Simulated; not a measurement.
# Zn2Rh: before and after

Level of theory: DFT PBE, scalar-relativistic, plane waves, PAW. Settings: cutoff 420 eV, Γ-centred meshes no coarser than 0.19 Å⁻¹ for metals and 0.3 Å⁻¹ for insulators (2π included), Gaussian smearing.

The start was the cubic Laves (C15) type (Fd-3m, No. 227), relaxed within its symmetry. A cell of 6 atoms (1 times the primitive one) was then disturbed at random, relaxed without symmetry and relaxed once more on a fine mesh. The k mesh leaves about 4 meV/atom of noise in metals.

Before:

```cif
data_structure
_symmetry_space_group_name_H-M 'Fd-3m:1'
_symmetry_Int_Tables_number 227
_cell_length_a 6.9167
_cell_length_b 6.9167
_cell_length_c 6.9167
_cell_angle_alpha 90.000
_cell_angle_beta 90.000
_cell_angle_gamma 90.000
_cell_volume 330.90
loop_
_atom_site_label
_atom_site_type_symbol
_atom_site_symmetry_multiplicity
_atom_site_Wyckoff_symbol
_atom_site_fract_x
_atom_site_fract_y
_atom_site_fract_z
_atom_site_occupancy
Zn1 Zn 16 d 0.12500 0.62500 0.12500 1
Rh1 Rh 8 a 0.50000 0.00000 0.50000 1
```

After:

```
Zn Rh
1.0
     2.38632    1.37774    4.30315
    -2.38632    1.37774    4.30315
     0.00000   -2.75549    4.30315
Zn Rh
4 2
Direct
  0.00000 0.00000 0.00000
  0.17766 0.50000 0.82234
  0.50000 0.82234 0.17766
  0.82234 0.17766 0.50000
  0.32784 0.32784 0.32784
  0.67216 0.67216 0.67216
```

Task: Is this a distortion of the same structure or a reconstruction, and what lowers the energy?

Result: A reconstruction, from Fd-3m (No. 227) to R32 (No. 155). Each Zn has on average 7.5 Zn contacts in place of 6, longer on average (2.45 → 2.73 Å); each Rh has on average 9 Zn contacts in place of 12, shorter on average (2.87 → 2.70 Å); each Rh has on average 3 Rh contacts in place of 4, shorter on average (3.00 → 2.76 Å).

Task: What does it gain?

Result: 93 meV/atom, with the volume going from 13.79 to 14.15 Å³/atom. Against the elements the energy goes from -0.15 to -0.24 eV/atom.

Cost: 4 runs of about 11 core-minutes in all, on Intel Xeon 6975P-C (Granite Rapids) (shared hosts).